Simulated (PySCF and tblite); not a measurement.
Results of a calculation; reference values are marked as such.
Conformer ensemble of C₄H₁₀O, numbered as in [CH3:1][CH2:2][CH2:3][CH2:4][OH:5]

The ensemble was built from 150 distance-geometry starts (ETKDG and KDG, MMFF94s, GFN2-xTB) and rests on PBE0-D3(BJ)/def2-SVP geometries. Energies: PBE0-D3(BJ)/def2-TZVP (IEF-PCM, chloroform), with GFN2-xTB thermal terms (modes under about 100 cm⁻¹ blended into free rotors). Symmetry numbers and mirror images are counted. Conformers within 3 kcal/mol (GFN2-xTB free energy) were kept, 8 at most. GIAO shieldings: wB97X-D/pcSseg-1 (IEF-PCM, chloroform). Couplings: B3LYP/pcJ-1 (gas phase; spin-dipole term only for pairs with B, N, F, Si or P). Shifts are against TMS (¹H), TMS (¹³C) at the same level. Programs: PySCF with density fitting and tblite.

Torsions listed: C1–C2–C3–C4, C2–C3–C4–O5, C3–C4–O5–H5. Of a mirror pair one member is shown.

```json
{"conformer": "1", "shape": "180°, -178°, -60°", "symmetry": "C1 (pair)", "E(GFN2) kcal/mol": "0.06", "E(DFT) kcal/mol": "0.00", "G(298.15 K) kcal/mol": "0.00", "weight %": "26.6", "dipole D": "1.97"}
{"conformer": "2", "shape": "-179°, -62°, 66°", "symmetry": "C1 (pair)", "E(GFN2) kcal/mol": "0.34", "E(DFT) kcal/mol": "0.02", "G(298.15 K) kcal/mol": "0.09", "weight %": "22.8", "dipole D": "1.96"}
{"conformer": "3", "shape": "-176°, 58°, 61°", "symmetry": "C1 (pair)", "E(GFN2) kcal/mol": "0.00", "E(DFT) kcal/mol": "0.06", "G(298.15 K) kcal/mol": "0.18", "weight %": "19.5", "dipole D": "1.84"}
{"conformer": "4", "shape": "64°, 55°, 59°", "symmetry": "C1 (pair)", "E(GFN2) kcal/mol": "0.60", "E(DFT) kcal/mol": "0.45", "G(298.15 K) kcal/mol": "0.66", "weight %": "8.7", "dipole D": "1.92"}
{"conformer": "5", "shape": "-65°, 180°, 59°", "symmetry": "C1 (pair)", "E(GFN2) kcal/mol": "0.48", "E(DFT) kcal/mol": "0.61", "G(298.15 K) kcal/mol": "0.72", "weight %": "7.8", "dipole D": "2.05"}
{"conformer": "6", "shape": "61°, 59°, -64°", "symmetry": "C1 (pair)", "E(GFN2) kcal/mol": "0.87", "E(DFT) kcal/mol": "0.55", "G(298.15 K) kcal/mol": "0.74", "weight %": "7.6", "dipole D": "2.02"}
{"conformer": "7", "shape": "-65°, -174°, -60°", "symmetry": "C1 (pair)", "E(GFN2) kcal/mol": "0.57", "E(DFT) kcal/mol": "0.75", "G(298.15 K) kcal/mol": "0.88", "weight %": "6.1", "dipole D": "1.99"}
{"conformer": "8", "shape": "-69°, 65°, 57°", "symmetry": "C1 (pair)", "E(GFN2) kcal/mol": "0.81", "E(DFT) kcal/mol": "1.58", "G(298.15 K) kcal/mol": "1.99", "weight %": "0.9", "dipole D": "1.93"}
```

Weights (%) against temperature:

```json
{"T (K)": "180", "1": "31.5", "2": "27.6", "3": "21.6", "4": "6.3", "5": "4.7", "6": "5.0", "7": "3.1", "8": "0.2", "S(mix) cal/mol/K": "4.63"}
{"T (K)": "230", "1": "28.9", "2": "25.1", "3": "20.6", "4": "7.7", "5": "6.3", "6": "6.4", "7": "4.5", "8": "0.4", "S(mix) cal/mol/K": "4.84"}
{"T (K)": "298.15", "1": "26.6", "2": "22.8", "3": "19.5", "4": "8.7", "5": "7.8", "6": "7.6", "7": "6.1", "8": "0.9", "S(mix) cal/mol/K": "5.01"}
{"T (K)": "330", "1": "25.8", "2": "21.9", "3": "19.1", "4": "9.0", "5": "8.4", "6": "8.0", "7": "6.6", "8": "1.2", "S(mix) cal/mol/K": "5.07"}
{"T (K)": "400", "1": "24.4", "2": "20.5", "3": "18.3", "4": "9.5", "5": "9.2", "6": "8.7", "7": "7.7", "8": "1.7", "S(mix) cal/mol/K": "5.16"}
```

Averaged shifts at 298.15 K. ¹H: 3.57 (H4, 2H), 1.27 (H3, 2H), 1.20 (H2, 2H), 0.98 (H1, 3H) ppm. ¹³C: 64.9 (C4), 38.3 (C3), 21.0 (C2), 15.9 (C1) ppm.

Coordinates of conformer 1 (Å):

```xyz
15

C    -2.135   -0.293   -0.125
C    -0.826    0.321   -0.595
C     0.398   -0.281    0.080
C     1.711    0.335   -0.375
O     2.834   -0.262    0.215
H    -2.273   -0.157    0.960
H    -3.001    0.160   -0.630
H    -2.161   -1.377   -0.325
H    -0.732    0.199   -1.689
H    -0.843    1.411   -0.416
H     0.442   -1.368   -0.105
H     0.307   -0.161    1.177
H     1.687    1.431   -0.200
H     1.825    0.200   -1.463
H     2.761   -0.149    1.168
```

Coordinates of conformer 2 (Å):

```xyz
15

C    -1.974    0.455    0.394
C    -0.494    0.600    0.077
C     0.239   -0.730   -0.023
C     1.724   -0.592   -0.325
O     1.989    0.012   -1.564
H    -2.476    1.432    0.450
H    -2.488   -0.142   -0.376
H    -2.125   -0.054    1.360
H    -0.384    1.146   -0.878
H    -0.008    1.227    0.847
H    -0.225   -1.348   -0.812
H     0.123   -1.288    0.923
H     2.188   -1.590   -0.363
H     2.220   -0.046    0.505
H     1.688    0.924   -1.523
```

H on N, O and S are left out: they exchange, and hydrogen bonds move them by several ppm. Shifts are unscaled: against experiment ¹³C can be off by 15 ppm or more and ¹H by 0.8 ppm. For its torsions the set is small; conformers may be missing.

Search and properties took 4.1 min on 1 thread of Arm Neoverse V2, shared host (rough), launched as `OMP_NUM_THREADS=1 python ens_run.py task.json out`.
